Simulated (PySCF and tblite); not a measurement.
Results of a calculation; reference values are marked as such.
2 diastereomers of C4H8F2, numbered alike:

```
isomer                                       SMILES  descriptors (one enantiomer)
     A  [CH3:1][C@@H:2]([F:3])[C@H:4]([CH3:5])[F:6]                        2R, 4S
     B   [CH3:1][C@H:2]([F:3])[C@H:4]([CH3:5])[F:6]                        2S, 4S
```

Protocol: conformer search, at most 5 conformers an isomer, PBE0-D3(BJ)/def2-SVP geometries, energies PBE0/def2-TZVP (D3(BJ) added where defined), GIAO shieldings PBE0/pcSseg-1, weights at 298.15 K with GFN2-xTB thermal terms. Programs: PySCF with density fitting and tblite.

**Question.** What shifts does each isomer give (ppm)?

**Answer.** 
A: ¹H (against TMS): 4.20 (H2/H4, 2H), 1.34 (H1/H5, 6H). ¹³C (against TMS): 91.7 (C2/C4), 17.9 (C1/C5). ¹⁹F (against CFCl3): -211.4 (F3/F6).

B: ¹H (against TMS): 4.27 (H2/H4, 2H), 1.34 (H1/H5, 6H). ¹³C (against TMS): 90.9 (C2/C4), 17.0 (C1/C5). ¹⁹F (against CFCl3): -213.9 (F3/F6).

Unscaled ¹⁹F shifts at such levels can be off by tens of ppm; differences between conformers or isomers are more reliable. Shifts are unscaled: against experiment ¹³C can be off by 15 ppm or more and ¹H by 0.8 ppm.

The run behind this (14 atoms in its input) took 8.2 min (wall time) on one thread of Intel Xeon Platinum 8124M, with a peak memory of 0.96 GiB. The host was shared with other jobs, which can slow a run.
